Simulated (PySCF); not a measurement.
These 4 structures share the formula C4H6O2. Computed with PBE0-D3(BJ)/def2-SVP geometry optimisation, gas phase (PySCF 2.14.0). Energies are electronic, without zero-point or thermal terms, for one conformer each. No frequencies were run at this level. Point groups hold within 0.08 Å.

Question: Order them by energy at this level, lowest first, and give relative energies in kcal/mol.
A. `[CH2:1]=[CH:2][C:3](=[O:4])[O:5][CH3:6]` with C1–C2–C3–O4 -1°, C2–C3–O5–C6 180°
B. `[CH3:1]/[CH:2]=[CH:3]/[C:4](=[O:5])[OH:6]` with C2–C3–C4–O5 180°, C3–C4–O6–H 180° (trans-2-butenoic acid)
C. `[O:1]=[C:2]([OH:3])[CH:4]1[CH2:5][CH2:6]1` with O1–C2–O3–H 0°, O1–C2–C4–C5 -146°
D. `[CH3:1][CH2:2][O:3][CH:4]=[C:5]=[O:6]` with C1–C2–O3–C4 180°, C2–O3–C4–C5 3°

Answer: B (0.0), C (3.0), A (14.1), D (47.2).

As drawn, the lowest has an O–H bond and a C(=O)–O unit, which the highest lacks; the highest has cumulated double bonds, which the lowest lacks.

```csv
SMILES,E (Eh),E rel (kcal/mol),dipole (D),point group,"A, B, C (MHz)"
C/C=C/C(=O)O,-305.92339,0.0,2.67,Cs,"9980, 1939, 1640"
O=C(O)C1CC1,-305.91855,3.0,2.00,Cs,"7542, 2791, 2421"
C=CC(=O)OC,-305.90090,14.1,1.47,near Cs,"10398, 2339, 1933"
CCOC=C=O,-305.84819,47.2,1.17,near Cs,"10014, 1878, 1614"
```

Q: As an exercise, what shares would exp(−E/RT) give at 500 K from these electronic energies alone (no entropy, no degeneracies)?

A: RT = 0.994 kcal/mol: C/C=C/C(=O)O 95.5 %, O=C(O)C1CC1 4.5 %, C=CC(=O)OC under 0.1 %, CCOC=C=O under 0.1 %.

Time and hardware: 4 timed runs behind this (PBE0-D3(BJ)/def2-SVP geometry optimisation; inputs of 12 atoms) needed 36 to 62 s of wall time each, on one thread of Arm Neoverse N1 or Arm Neoverse V1 (where recorded). Some hosts were shared, so the times are rough.
